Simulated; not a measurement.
## Al–CH–Ga⁺, triplet in cc-pVTZ: errors against UCCSDT(Q)

Geometry: that of the Al–CH–Ga, doublet, kept fixed.

```xyz
4

Al    0.0000   -0.2232    2.2888
C     0.0000    0.7565    0.7022
Ga    0.0000   -0.0708   -1.0168
H     0.0000    1.8549    0.7027
```

Basis cc-pVTZ. Correlated methods freeze the noble-gas cores and the filled d shells of p-block atoms, which leaves 10 electrons in 101 orbitals. Prefix R: restricted or restricted open-shell reference; prefix U: unrestricted. No spin–orbit coupling is included, and no scalar relativity.

Full CI isn't at hand for all of this; UCCSDT(Q) serves as the reference, and is uncertain by about the last step of the cluster series. The frozen core follows each run's orbitals, which can shift R against U totals by a few meV for light atoms and by up to 0.1 eV past Ca.

Unrestricted rows (U) aren't spin-pure: their determinants' ⟨S²⟩ exceeds S(S+1) by up to 0.20, so they mix in states of higher spin.

- UHF ⟨S²⟩: 2.196
- T1 diagnostic (RCCSD): 0.0830
- largest doubles amplitude (RCCSD): 0.068
- T1 diagnostic (UCCSD): 0.0469

```
   level  E − E(UHF) (eV)
    UMP2          -5.6889
   UCCSD          -6.6988
UCCSD(T)          -7.0149
```

(1) Estimate how far UCCSDT(Q) in cc-pVTZ lies from UCCSD(T). The table doesn't fix it; the size of (T) and the diagnostics are the guide.

(1) UCCSDT(Q) in cc-pVTZ lies 6.2 kJ/mol below UCCSD(T), which is 20 % of the (T) step (-30.5 kJ/mol). T1 is raised, the determinant isn't spin-pure, but (T) still catches most of what CCSD lacks. The miss exceeds 1 kcal/mol.

The other levels:

```tsv
level	E − E(UCCSDT(Q)) (kJ/mol)	wall time
UCCSDT	2.1	–
```

Run but not shown, since their state, orbitals or frozen core can't be matched to the reference's or they repeat it: RHF, RMP2, RCCSD, RCCSD(T), BCCD(T), RCCSDT, RCCSDT(Q).
